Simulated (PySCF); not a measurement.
## Level of theory and gas-phase deprotonation enthalpies: chloroform

Structure: `ClC(Cl)Cl` (CHCl3). Optimised structure (Å), atoms numbered from 1:
```
Cl   -0.8383    1.3478   -0.7136
C     0.0041    0.0208    0.0936
Cl   -0.8413   -1.5122   -0.1430
Cl    1.6856   -0.0857   -0.4382
H     0.0087    0.2351    1.1675
```

All levels share the PBE0-D3(BJ)/ma-def2-SVP structures and the PBE0-D3(BJ)/ma-def2-SVP thermal terms; only the single-point energies (PySCF) change. Values are gas-phase deprotonation enthalpies (298 K, kJ/mol).

Measured (NIST Chemistry WebBook): deprotonation enthalpy (ΔH) 1496 kJ/mol.

| level | C2 | time |
| --- | --- | --- |
| BLYP-D3(BJ)/ma-def2-TZVP | 1475 | 12 s |
| PBE0-D3(BJ)/6-31G | 1482 | 1.5 s |
| PBE-D3(BJ)/ma-def2-TZVP | 1484 | 12 s |
| r2SCAN-D3(BJ)/ma-def2-TZVP (grid 3) | 1491 | 23 s |
| PBE0-D3(BJ)/aug-cc-pVDZ | 1492 | 4 s |
| PBE0-D3(BJ)/aug-pcseg-1 | 1493 | 3.7 s |
| B3LYP-D3(BJ)/ma-def2-TZVP | 1497 | 6.5 s |
| PBE0-D3(BJ)/pcseg-1 | 1497 | 2.1 s |
| ωB97M-D3(BJ)/ma-def2-TZVP (grid 3) | 1498 | 19 s |
| M06-L/ma-def2-TZVP (grid 3) | 1499 | 24 s |
| TPSSh-D3(BJ)/ma-def2-TZVP (grid 3) | 1500 | 17 s |
| PBE0-D3(BJ)/6-311+G** | 1503 | 3.8 s |
| PBE0-D3(BJ)/ma-def2-SVP | 1505 | 2.6 s |
| CAM-B3LYP-D3(BJ)/ma-def2-TZVP | 1506 | 8.4 s |
| HSE06/ma-def2-TZVP | 1507 | 15 s |
| PBE0-D3(BJ)/aug-cc-pVTZ | 1507 | 11 s |
| PBE0-D3(BJ)/jun-cc-pV(T+d)Z | 1510 | 9 s |
| PBE0-D3(BJ)/ma-def2-TZVP | 1510 | – |
| PBE0-D3(BJ)/def2-TZVPD | 1510 | 7.8 s |
| PBE0-D3(BJ)/pcseg-2 | 1517 | 5.7 s |
| BHandHLYP/ma-def2-TZVP | 1517 | 6.8 s |
| PBE0-D3(BJ)/cc-pVDZ | 1520 | 2.3 s |
| PBE0-D3(BJ)/def2-TZVPP | 1524 | 6.5 s |
| PBE0-D3(BJ)/6-31G* | 1528 | 2.1 s |
| HF/ma-def2-TZVP | 1532 | 2.9 s |
| PBE0-D3(BJ)/def2-SV(P) | 1551 | 1.9 s |
| PBE0-D3(BJ)/def2-SVP | 1556 | 2 s |

Times are wall times for all single points of a level on 1 thread of Arm Neoverse V2, a shared host; the dash marks the run that also made the structures. BLYP, HSE06, M06-L, PBE, r2SCAN ran on a slower path of this set-up, which computes the density-fitting integrals anew in every SCF cycle while the other levels store them. So the times needn't show the usual order of cost, and those levels read slower than they are.

Hartree-Fock leaves out electron correlation, so its deprotonation energies can be off by tens of kJ/mol.

The spread: 81 kJ/mol, from 1475 to 1556.

Bases without diffuse functions serve anions poorly.
